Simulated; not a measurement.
We consider tetragonal perovskite KNbO3 (high-temperature phase), described by dielectric-dependent PBEsol hybrid (plane waves, PAW).

Run with plane-wave cutoff 460 eV, 6×6×6 k mesh, Fermi–Dirac smearing 0.01 eV, no spin polarisation, scalar-relativistic PAW data made under PBE.

Cell (relaxed with PBEsol):

```cif
data_KNbO3
_chemical_formula_sum 'K1 Nb1 O3'
_space_group_name_H-M_alt 'P 1'
_space_group_IT_number 1
_cell_length_a 3.96964
_cell_length_b 3.96964
_cell_length_c 4.06715
_cell_angle_alpha 90.000
_cell_angle_beta 90.000
_cell_angle_gamma 90.000
loop_
_space_group_symop_operation_xyz
  'x, y, z'
loop_
_atom_site_label
_atom_site_type_symbol
_atom_site_fract_x
_atom_site_fract_y
_atom_site_fract_z
_atom_site_occupancy
K1 K 0.50000 0.50000 0.49943 1
Nb1 Nb 0.00000 0.00000 0.01437 1
O1 O 0.50000 0.00000 0.97475 1
O2 O 0.00000 0.50000 0.97475 1
O3 O 0.00000 0.00000 0.47150 1
```

Task: Estimate the band gap and smallest direct gap on the k points sampled that the calculation returns.

Result: 
- band gap: 2.95 eV (on the SCF k mesh)
- smallest direct gap on the k points sampled: 3.84 eV

Note: held by symmetry at 0 K, a high-temperature phase can be a saddle point; cell and atoms aren't relaxed at this level (largest force component 0.35 eV/Å, pressure -3.4 GPa).

Spin–orbit coupling is not included.

Computed values are for the static lattice.

It cost roughly 4 core-minutes of CPU time.

The program is an electronic-structure code.
